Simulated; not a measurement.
Born–Oppenheimer molecular dynamics of CH₆BCl (9 atoms, charge 0, multiplicity 1). It starts at the highest image of a converged band, a first-order saddle point between two minima.

These are results of an electronic-structure code, RKS revPBE-D4/def2-SVP, not measurements.

- ensemble: NVE (velocity Verlet)
- time step: 0.5 fs
- steps asked: 200
- starting velocities drawn for: 300 K
- seed: 4835

First frame:

```xyz
9
Properties=species:S:1:pos:R:3
B 0.050 0.155 0.065
H 0.120 -0.234 1.292
C 1.390 0.005 -0.748
H 1.530 -1.074 -0.986
H 1.340 0.543 -1.717
H 2.292 0.344 -0.200
H -1.068 -0.029 -0.366
Cl -0.085 2.274 0.794
H 0.044 0.938 1.395
```

Problem. What does the run give?

Solution. The run went to its last step.

| Quantity | Value |
| --- | --- |
| steps done | 200 |
| time covered | 100 fs |
| mean temperature over the second half | 1101 K |
| spread of the potential energy over the second half | 8.8 meV per atom |
| mean potential energy of the second half above the start | -80.5 meV per atom |

The conserved energy stayed within 0.2 meV per atom of its start (net change 0.0067 meV per atom), so the integration is sound. The kinetic energy rose, since the run started high on the potential surface and went downhill. It ends in pieces (CH4BCl + H2), so much of that is their flight and rotation, not heat. A run of 0.1 ps of so small a system gives no equilibrium averages. The orbitals stay closed-shell, which can raise the energy where a bond breaks towards radicals; this wasn't checked here.

Problem. What happens to the structure?

Solution. Between its relaxed ends the band would form B1–Cl8, H2–H9 and break B1–H2, Cl8–H9. These pairs go: B1–Cl8 2.25 → 1.80 Å, H2–H9 1.18 → 0.80 Å, B1–H2 1.29 → 7.84 Å, Cl8–H9 1.47 → 8.76 Å. In the last frame they stand as after the step (other bonds may differ from the relaxed reactants and products). It ends as CH4BCl + H2. Pairs count as bonded within 1.25 times the sum of covalent radii (0.12 Å more for H–H). This is one draw of velocities; another would differ in detail.

Problem. How do temperature and energy run in time?

Solution. 
```csv
time (fs),T (K),potential energy less start (eV),conserved less start (meV/atom)
0.0,300,0.000,0.00
3.0,185,0.105,0.13
6.0,198,0.093,0.07
9.0,199,0.092,0.12
12.0,325,-0.022,0.03
15.0,389,-0.080,0.10
18.0,508,-0.188,0.10
21.0,712,-0.372,0.04
24.0,811,-0.461,0.13
27.0,980,-0.615,0.00
30.0,980,-0.615,0.09
33.0,1064,-0.691,0.06
36.0,998,-0.630,0.14
39.0,1075,-0.701,-0.06
42.0,1002,-0.635,0.06
45.0,1096,-0.719,0.09
48.0,1187,-0.802,0.09
51.0,1281,-0.888,-0.02
54.0,1225,-0.836,0.02
57.0,1091,-0.715,0.11
60.0,1024,-0.655,0.06
63.0,948,-0.585,0.10
66.0,1076,-0.703,-0.05
69.0,1039,-0.668,0.11
72.0,1139,-0.758,0.07
75.0,1084,-0.708,0.14
78.0,1221,-0.834,-0.08
81.0,1183,-0.798,0.02
84.0,1107,-0.729,0.10
87.0,1033,-0.663,0.06
90.0,948,-0.585,0.10
93.0,1091,-0.716,-0.03
96.0,1090,-0.714,0.09
99.0,1168,-0.784,0.06
```

Time of the run: 5.8 min on 1 thread of Arm Neoverse V1, on a shared host, peak memory 0.14 GiB.
